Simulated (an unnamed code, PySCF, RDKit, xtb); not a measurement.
# Solving AlNH3O, step by step, part 2 of 3

Task: start from the formula AlNH3O (odd number of electrons), draw up candidate structures, narrow them down in stages, and characterise the one that lies lowest at 298.15 K.

xtb, the unnamed code and PySCF; isolated molecules.

## 6. Third filter: density-functional geometries

3 candidates are relaxed at PBE0-D3(BJ)/pcseg-1 (chosen among the lowest in one piece). The first, c348a:

Input file input.yaml:

```yaml
crystal:
  periodic: [false, false, false]
  atoms:
    - symbol: Al
      position_ang: [-1.766649, 0.276350, -2.860531]
    - symbol: N
      position_ang: [-1.483663, -0.159763, -1.135342]
    - symbol: O
      position_ang: [-2.930169, 1.051441, -3.749480]
    - symbol: H
      position_ang: [-0.643672, -0.601246, -0.785508]
    - symbol: H
      position_ang: [-2.103729, 0.010322, -0.353331]
    - symbol: H
      position_ang: [-3.625235, 1.505867, -4.210561]
basis:
  gaussian: {orbitals: pcseg-1.json}
magnetization: {spin_polarized: true, initial_magnetization: 1}
hamiltonian: {xc: pbe0, dispersion: d3bj}
relax: {f_tol: 0.003}
```

The basis set pcseg-1 is read from a file made from the Basis Set Exchange's data (not shown).

On the command line:

```sh
$ dft run input.yaml --threads 1 --pin off --max-ram 2610MiB --events-out events.jsonl --progress --plain --runs-dir runs
```

The program printed:

```text
Warning: RAYON_NUM_THREADS=1 ignored (pool sized by the plan → 1); use --threads N
The last accepted step is kept in runs//last_step.txt (removed where the run ends without a failure and the disk answers)
Functional definition: PBE0
  name "PBE0"
  parameter a = 0.25
  parameter kappa = 0.804
  parameter beta = 0.06672455060314922
  exchange = (1 - a)*pbe_x(kappa = kappa, mu = beta*pi^2/3) + a*exact_x
  correlation = pbe_c(beta = beta)
643 factors; integrals over basis functions are off by at most 1.9e-4 eV
mean field evaluation 1: about -10163.2555 eV, gradient 5.7e1 eV
mean field evaluation 2: about -10138.1235 eV, gradient 9.1e1 eV
mean field evaluation 4: about -10175.5448 eV, gradient 2.9e0 eV
mean field evaluation 8: about -10175.6374 eV, gradient 3.7e-2 eV
mean field evaluation 16: about -10175.6374 eV, gradient 1.1e-5 eV
mean field -10175.63742841 eV, -373.9477781994 hartree, gradient 1.2e-5 eV, S^2 0.752221; 0 other end points of the search recorded, 0 dependent functions left out
the calculation of the forces begins
reference -10175.63746412 eV, -373.9477795114 hartree; 16, 15 occupied and 45, 46 virtual orbitals, 643 factors
relax step   1: F+E_penalty+E_count = -10175.70660485 eV  Δ(F+E_penalty+E_count) = +0.000e0 eV  max|allowed force component| = 1.259e0 eV/Å  Δτ_max = 0.0000 Å  (28 SCF iters, accepted)
these checks for a lower state are left out or cut short: starts, cluster_reference, orbital_swaps, neighbouring_geometries, increment
643 factors; integrals over basis functions are off by at most 2.0e-4 eV
mean field -10175.73796429 eV, -373.9514728246 hartree, gradient 1.8e-5 eV, S^2 0.752079; 0 other end points of the search recorded, 0 dependent functions left out
the calculation of the forces begins
reference -10175.73799997 eV, -373.9514741361 hartree; 16, 15 occupied and 45, 46 virtual orbitals, 643 factors
relax step   2: F+E_penalty+E_count = -10175.80771959 eV  Δ(F+E_penalty+E_count) = -1.011e-1 eV  max|allowed force component| = 6.321e-1 eV/Å  Δτ_max = 0.1038 Å  (30 SCF iters, accepted)
these checks for a lower state are left out or cut short: starts, cluster_reference, orbital_swaps, neighbouring_geometries, increment
643 factors; integrals over basis functions are off by at most 2.1e-4 eV
mean field -10175.78216142 eV, -373.9530970392 hartree, gradient 2.4e-5 eV, S^2 0.751944; 0 other end points of the search recorded, 0 dependent functions left out
the calculation of the forces begins
reference -10175.78219664 eV, -373.9530983335 hartree; 16, 15 occupied and 45, 46 virtual orbitals, 643 factors
relax step   3: F+E_penalty+E_count = -10175.85326960 eV  Δ(F+E_penalty+E_count) = -4.555e-2 eV  max|allowed force component| = 3.745e-1 eV/Å  Δτ_max = 0.1951 Å  (30 SCF iters, accepted)
[... from here on, the SCF cycles and remarks between the steps are left out ...]
relax step   4: F+E_penalty+E_count = -10175.82289097 eV  Δ(F+E_penalty+E_count) = +3.038e-2 eV  max|allowed force component| = 2.945e-1 eV/Å  Δτ_max = 0.2000 Å  (28 SCF iters, rejected (line search))
relax step   5: F+E_penalty+E_count = -10175.86077015 eV  Δ(F+E_penalty+E_count) = -7.501e-3 eV  max|allowed force component| = 8.586e-2 eV/Å  Δτ_max = 0.0416 Å  (30 SCF iters, accepted)
relax step   6: F+E_penalty+E_count = -10175.86132073 eV  Δ(F+E_penalty+E_count) = -5.506e-4 eV  max|allowed force component| = 1.469e-2 eV/Å  Δτ_max = 0.0155 Å  (27 SCF iters, accepted)
relax step   7: F+E_penalty+E_count = -10175.86137317 eV  Δ(F+E_penalty+E_count) = -5.244e-5 eV  max|allowed force component| = 5.128e-3 eV/Å  Δτ_max = 0.0050 Å  (25 SCF iters, accepted)
relax step   8: F+E_penalty+E_count = -10175.86138416 eV  Δ(F+E_penalty+E_count) = -1.099e-5 eV  max|allowed force component| = 5.929e-3 eV/Å  Δτ_max = 0.0019 Å  (21 SCF iters, accepted)
relax step   9: F+E_penalty+E_count = -10175.86139828 eV  Δ(F+E_penalty+E_count) = -1.413e-5 eV  max|allowed force component| = 7.947e-3 eV/Å  Δτ_max = 0.0021 Å  (22 SCF iters, accepted)
relax step  10: F+E_penalty+E_count = -10175.86144471 eV  Δ(F+E_penalty+E_count) = -4.643e-5 eV  max|allowed force component| = 1.461e-2 eV/Å  Δτ_max = 0.0050 Å  (25 SCF iters, accepted)
relax step  11: F+E_penalty+E_count = -10175.81766537 eV  Δ(F+E_penalty+E_count) = +4.378e-2 eV  max|allowed force component| = 1.442e0 eV/Å  Δτ_max = 0.1957 Å  (31 SCF iters, rejected (line search))
relax step  12: F+E_penalty+E_count = -10175.86355275 eV  Δ(F+E_penalty+E_count) = -2.108e-3 eV  max|allowed force component| = 1.123e-1 eV/Å  Δτ_max = 0.0404 Å  (30 SCF iters, accepted)
relax step  13: F+E_penalty+E_count = -10175.87023347 eV  Δ(F+E_penalty+E_count) = -6.681e-3 eV  max|allowed force component| = 5.656e-1 eV/Å  Δτ_max = 0.1000 Å  (30 SCF iters, accepted)
relax step  14: F+E_penalty+E_count = -10175.89898676 eV  Δ(F+E_penalty+E_count) = -2.875e-2 eV  max|allowed force component| = 1.121e0 eV/Å  Δτ_max = 0.1500 Å  (32 SCF iters, accepted)
relax step  15: F+E_penalty+E_count = -10175.90503863 eV  Δ(F+E_penalty+E_count) = -6.052e-3 eV  max|allowed force component| = 1.789e0 eV/Å  Δτ_max = 0.1598 Å  (30 SCF iters, accepted)
relax step  16: F+E_penalty+E_count = -10175.95706343 eV  Δ(F+E_penalty+E_count) = -5.202e-2 eV  max|allowed force component| = 8.877e-1 eV/Å  Δτ_max = 0.2000 Å  (31 SCF iters, accepted)
relax step  17: F+E_penalty+E_count = -10175.98484233 eV  Δ(F+E_penalty+E_count) = -2.778e-2 eV  max|allowed force component| = 5.682e-1 eV/Å  Δτ_max = 0.1023 Å  (31 SCF iters, accepted)
relax step  18: F+E_penalty+E_count = -10175.99318219 eV  Δ(F+E_penalty+E_count) = -8.340e-3 eV  max|allowed force component| = 1.012e-1 eV/Å  Δτ_max = 0.0293 Å  (32 SCF iters, accepted)
relax step  19: F+E_penalty+E_count = -10175.99319431 eV  Δ(F+E_penalty+E_count) = -1.212e-5 eV  max|allowed force component| = 5.796e-2 eV/Å  Δτ_max = 0.0206 Å  (32 SCF iters, accepted)
relax step  20: F+E_penalty+E_count = -10175.99374524 eV  Δ(F+E_penalty+E_count) = -5.509e-4 eV  max|allowed force component| = 1.191e-2 eV/Å  Δτ_max = 0.0122 Å  (26 SCF iters, accepted)
relax step  21: F+E_penalty+E_count = -10175.99375061 eV  Δ(F+E_penalty+E_count) = -5.367e-6 eV  max|allowed force component| = 3.008e-3 eV/Å  Δτ_max = 0.0012 Å  (21 SCF iters, accepted)
these checks for a lower state are left out or cut short: starts, cluster_reference, orbital_swaps, neighbouring_geometries, increment
643 factors; integrals over basis functions are off by at most 4.9e-4 eV
mean field -10175.92258981 eV, -373.9582576876 hartree, gradient 3.0e-5 eV, S^2 0.751978; 0 other end points of the search recorded, 0 dependent functions left out
the calculation of the forces begins
reference -10175.92262490 eV, -373.9582589772 hartree; 16, 15 occupied and 45, 46 virtual orbitals, 643 factors
relax step  22: F+E_penalty+E_count = -10175.99375162 eV  Δ(F+E_penalty+E_count) = -1.008e-6 eV  max|allowed force component| = 4.067e-4 eV/Å  Δτ_max = 0.0006 Å  (21 SCF iters, accepted)
643 factors; integrals over basis functions are off by at most 4.9e-4 eV
mean field evaluation 160: about -10175.9226 eV, gradient 1.3e-2 eV
mean field -10175.92258981 eV, -373.9582576876 hartree, gradient 3.0e-5 eV, S^2 0.751978; 1 other end points of the search recorded, 0 dependent functions left out
the calculation of the forces begins
reference -10175.92262490 eV, -373.9582589772 hartree; 16, 15 occupied and 45, 46 virtual orbitals, 643 factors
Total energy: -10175.99378671 eV, -373.9608741253 hartree
Atom 0 at    -1.672017     0.302069    -2.943109 Å, force    -0.000201    -0.000108     0.000229 eV/Å
Atom 1 at    -1.484750    -0.131766    -1.228276 Å, force     0.000072    -0.000028    -0.000407 eV/Å
Atom 2 at    -3.152214     1.082391    -3.347741 Å, force     0.000141    -0.000054     0.000253 eV/Å
Atom 3 at    -0.680893    -0.593453    -0.822307 Å, force    -0.000044     0.000161     0.000146 eV/Å
Atom 4 at    -2.184438     0.055443    -0.516967 Å, force     0.000004    -0.000035    -0.000104 eV/Å
Atom 5 at    -3.378805     1.368287    -4.236353 Å, force     0.000029     0.000064    -0.000118 eV/Å
Dipole moment:     0.187749    -0.070838    -0.088740 e Å
```

It took 31 s on 1 thread of Intel Xeon 6975P-C (Granite Rapids), shared host.

Energy change by step (eV): 0.0000, -0.1011, -0.1467, -0.1163, -0.1542, -0.1547, -0.1548, -0.1548, -0.1548, -0.1548, -0.1111, -0.1569, -0.1636, -0.1924, -0.1984, -0.2505, -0.2782, -0.2866, -0.2866, -0.2871, -0.2871, -0.2871.

After the run. Bond lengths: Al1–N2 1.779 Å, Al1–O3 1.722 Å, N2–H4 1.012 Å, N2–H5 1.015 Å, O3–H6 0.961 Å. Angles: N2–Al1–O3 115.3°, Al1–N2–H4 125.6°, Al1–N2–H5 123.9°, Al1–O3–H6 123.7°, H4–N2–H5 110.5°.

## 7. The relaxed candidates

| label | spin | r2SCAN-D4/def2-SVP (kcal/mol) | PBE0-D3(BJ)/pcseg-1, relaxed (kcal/mol) | time | note |
| --- | --- | --- | --- | --- | --- |
| c348a | doublet | 0.0 | 0.0 | 31 s |  |
| c348b | doublet | 9.2 | 0.0 | 26 s | same minimum as c348a |
| c598b | doublet | 34.4 | 33.7 | 32 s |  |

c348a: Bond lengths: Al1–N2 1.779 Å, Al1–O3 1.722 Å, N2–H4 1.012 Å, N2–H5 1.015 Å, O3–H6 0.961 Å. Angles: N2–Al1–O3 115.3°, Al1–N2–H4 125.6°, Al1–N2–H5 123.9°, Al1–O3–H6 123.7°, H4–N2–H5 110.5°.

c348b: Bond lengths: Al1–N2 1.779 Å, Al1–O3 1.722 Å, N2–H4 1.015 Å, N2–H5 1.012 Å, O3–H6 0.961 Å. Angles: N2–Al1–O3 115.3°, Al1–N2–H4 123.9°, Al1–N2–H5 125.6°, Al1–O3–H6 123.7°, H4–N2–H5 110.5°.

c598b: Bond lengths: Al1–N2 1.796 Å, Al1–O3 1.707 Å, N2–H4 1.018 Å, Al1–H5 1.581 Å, O3–H6 0.960 Å. Angles: N2–Al1–O3 116.8°, Al1–N2–H4 136.3°, N2–Al1–H5 119.2°, O3–Al1–H5 123.5°, Al1–O3–H6 126.1°.

## 8. Vibrations and thermal terms

The lowest few in one piece go on as finalists. Harmonic vibrations at PBE0-D3(BJ)/pcseg-1 test each finalist and give the zero-point energy and the thermal terms. The first, c348a:

Input file input.yaml:

```yaml
crystal:
  periodic: [false, false, false]
  atoms:
    - {symbol: Al, position_ang: [-1.672017, 0.302069, -2.943109]}
    - {symbol: N, position_ang: [-1.484750, -0.131766, -1.228276]}
    - {symbol: O, position_ang: [-3.152214, 1.082391, -3.347741]}
    - {symbol: H, position_ang: [-0.680893, -0.593453, -0.822307]}
    - {symbol: H, position_ang: [-2.184438, 0.055443, -0.516967]}
    - {symbol: H, position_ang: [-3.378805, 1.368287, -4.236353]}
basis:
  gaussian:
    orbitals: pcseg-1.json
magnetization:
  spin_polarized: true
  initial_magnetization: 1
hamiltonian:
  xc: pbe0
  dispersion: d3bj
scf:
  lower_state_search: "off"
phonons: {}
```

The basis set pcseg-1 is read from a file made from the Basis Set Exchange's data (not shown).

On the command line:

```sh
$ dft run input.yaml --threads 1 --pin off --max-ram 2610MiB --events-out events.jsonl --progress --plain --runs-dir runs
```

The program printed (excerpt; [...] marks lines left out):

```text
Warning: RAYON_NUM_THREADS=1 ignored (pool sized by the plan → 1); use --threads N
[... 2 set-up lines as earlier in the session ...]
[...]
646 factors; integrals over basis functions are off by at most 2.5e-4 eV
[...]
mean field -10175.92259401 eV, -373.9582578417 hartree, gradient 3.1e-6 eV, S^2 0.751978; 0 other end points of the search recorded, 0 dependent functions left out
[...]
Atom 4 at    -2.184438     0.055443    -0.516967 Å, force    -0.000015    -0.000033    -0.000079 eV/Å
Atom 5 at    -3.378805     1.368287    -4.236353 Å, force     0.000029     0.000064    -0.000115 eV/Å
Dipole moment:     0.187749    -0.070837    -0.088740 e Å
Vibrations: 202.23 270.21 327.78 355.79 556.47 651.73 747.72 872.01 1524.94 3585.45 3696.17 3950.64 cm⁻¹, zero-point energy 1.037818 eV
Checks for a lower state left out: stability, starts, cluster_reference, orbital_swaps, neighbouring_geometries, increment
```

Run time: 29 s. Hardware: 1 thread of Intel Xeon 6975P-C (Granite Rapids), shared host.

## 9. Thermal terms of the finalists

At 298.15 K and 1 atm, ideal gas, rigid rotor and harmonic oscillator:

| label | SMILES | spin | point group | lowest mode (cm⁻¹) | zero-point (kcal/mol) | G − E (kcal/mol) |
| --- | --- | --- | --- | --- | --- | --- |
| c348a | [NH2][Al][OH] | doublet | Cs | 202 | 23.9 | 6.8 |
| c598b | [NH][AlH][OH] | doublet | C1 | 215 | 20.0 | 2.4 |

Chiral structures get −RT ln 2 for their mirror image.

## 10. Last filter: a higher level

Each finalist gets a single point at CCSD(T)/def2-TZVP.

c348a, CCSD(T)/def2-TZVP:

input.yaml: that of step 8 with these lines changed.

```diff
@@ -10,12 +10,5 @@
 basis:
-  gaussian:
-    orbitals: pcseg-1.json
-magnetization:
-  spin_polarized: true
-  initial_magnetization: 1
-hamiltonian:
-  xc: pbe0
-  dispersion: d3bj
-scf:
-  lower_state_search: "off"
-phonons: {}
+  gaussian: {orbitals: def2-TZVP}
+magnetization: {spin_polarized: true, initial_magnetization: 1}
+correlation: {method: ccsd_t, frozen_orbitals: {"N": 1, Al: 5, H: 0, O: 1}}
+scf: {omitted_lower_state_checks: [cluster_reference]}
```

On the command line:

```sh
$ dft run input.yaml --threads 1 --pin off --max-ram 2610MiB --events-out events.jsonl --progress --plain --runs-dir runs
```

The program printed (excerpt; [...] marks lines left out):

```text
Warning: RAYON_NUM_THREADS=1 ignored (pool sized by the plan → 1); use --threads N
Functional definition: HF
  name "HF"
[...]
777 factors; integrals over basis functions are off by at most 1.3e-3 eV
[...]
mean field -10152.79434810 eV, -373.1083104815 hartree, gradient 1.5e-6 eV, S^2 0.752631; 0 other end points of the search recorded, 0 dependent functions left out
7 core orbitals not correlated: weight in the atoms' cores, before any rotation towards them, 1.000 or more for the frozen orbitals, at most 0.000 for the correlated occupied ones
reference -10152.79434810 eV, -373.1083104815 hartree; 9, 8 occupied and 101, 102 virtual orbitals, 777 factors
second order -13.82097590 eV of doubles, -0.00000000 eV of singles
cycle   1  -13.81183866 eV  change    9.1e-3 eV  update   8.0e-2
[...]
cycle  10  -14.18913698 eV  change    1.9e-5 eV  update   1.7e-5
perturbative correction -0.50732603 eV, -0.0186438879 hartree
Total energy: -10167.49081111 eV, -373.6483955357 hartree
Checks for a lower state left out: cluster_reference
```

Run time: 15 s. Hardware: 1 thread of Intel Xeon 6975P-C (Granite Rapids), shared host; peak memory 1.2 GiB.

## 11. c598b at CCSD(T)/def2-TZVP

Input file input.yaml:

```yaml
crystal:
  periodic: [false, false, false]
  atoms:
    - symbol: Al
      position_ang: [-2.072230, 0.203714, -1.866005]
    - symbol: N
      position_ang: [-1.547788, -0.533890, -3.417379]
    - symbol: O
      position_ang: [-3.190855, 1.489526, -1.963020]
    - symbol: H
      position_ang: [-0.827907, -0.349543, -4.113783]
    - symbol: H
      position_ang: [-1.619406, -0.458491, -0.504114]
    - symbol: H
      position_ang: [-3.671697, 1.877553, -1.228766]
basis:
  gaussian: {orbitals: def2-TZVP}
magnetization: {spin_polarized: true, initial_magnetization: 1}
correlation: {method: ccsd_t, frozen_orbitals: {"N": 1, Al: 5, H: 0, O: 1}}
scf: {omitted_lower_state_checks: [cluster_reference]}
```

On the command line:

```sh
$ dft run input.yaml --threads 1 --pin off --max-ram 2610MiB --events-out events.jsonl --progress --plain --runs-dir runs
```

The program printed (excerpt; [...] marks lines left out):

```text
Warning: RAYON_NUM_THREADS=1 ignored (pool sized by the plan → 1); use --threads N
[... 2 set-up lines as earlier in the session ...]
[...]
777 factors; integrals over basis functions are off by at most 1.1e-3 eV
[...]
mean field -10151.89628984 eV, -373.0753074490 hartree, gradient 2.5e-6 eV, S^2 0.760969; 4 other end points of the search recorded, 0 dependent functions left out
7 core orbitals not correlated: weight in the atoms' cores, before any rotation towards them, 1.000 or more for the frozen orbitals, at most 0.000 for the correlated occupied ones
reference -10151.89628984 eV, -373.0753074490 hartree; 9, 8 occupied and 101, 102 virtual orbitals, 777 factors
second order -13.09642281 eV of doubles, -0.00000000 eV of singles
cycle   1  -13.39266072 eV  change   -3.0e-1 eV  update   7.8e-2
[...]
cycle  16  -13.78842967 eV  change    1.2e-6 eV  update   1.2e-5
perturbative correction -0.44761266 eV, -0.0164494617 hartree
Total energy: -10166.13233217 eV, -373.5984723551 hartree
Checks for a lower state left out: cluster_reference
```

Run time: 20 s. Hardware: 1 thread of Intel Xeon 6975P-C (Granite Rapids), shared host; peak memory 1.2 GiB.

## 12. The ranking

Energies in kcal/mol from c348a; G adds the thermal terms to the CCSD(T)/def2-TZVP energy. The columns left of the relaxed level are at the tight-binding geometries.

| label | SMILES | spin | GFN2-xTB | HF/STO-3G | r2SCAN-D4/def2-SVP | PBE0-D3(BJ)/pcseg-1 | HF/def2-TZVP | MP2/def2-TZVP | CCSD(T)/def2-TZVP | G | share at equilibrium | T1 |
| --- | --- | --- | --- | --- | --- | --- | --- | --- | --- | --- | --- | --- |
| c348a | [NH2][Al][OH] | doublet | 0.0 | 0.0 | 0.0 | 0.0 | 0.0 | 0.0 | 0.0 | 0.0 | 100.0 % | 0.015 |
| c598b | [NH][AlH][OH] | doublet | 19.3 | -10.2 | 34.4 | 33.7 | 20.7 | 37.4 | 31.3 | 26.9 | < 0.1 % | 0.014 |

Lowest found: c348a, `[NH2][Al][OH]`, a doublet of point group Cs. Bond lengths: Al1–N2 1.779 Å, Al1–O3 1.722 Å, N2–H4 1.012 Å, N2–H5 1.015 Å, O3–H6 0.961 Å. Angles: N2–Al1–O3 115.3°, Al1–N2–H4 125.6°, Al1–N2–H5 123.9°, Al1–O3–H6 123.7°, H4–N2–H5 110.5°.

```xyz
6

Al   -1.6720    0.3021   -2.9431
N    -1.4848   -0.1318   -1.2283
O    -3.1522    1.0824   -3.3477
H    -0.6809   -0.5935   -0.8223
H    -2.1844    0.0554   -0.5170
H    -3.3788    1.3683   -4.2364
```

[end of part 2 of 3]
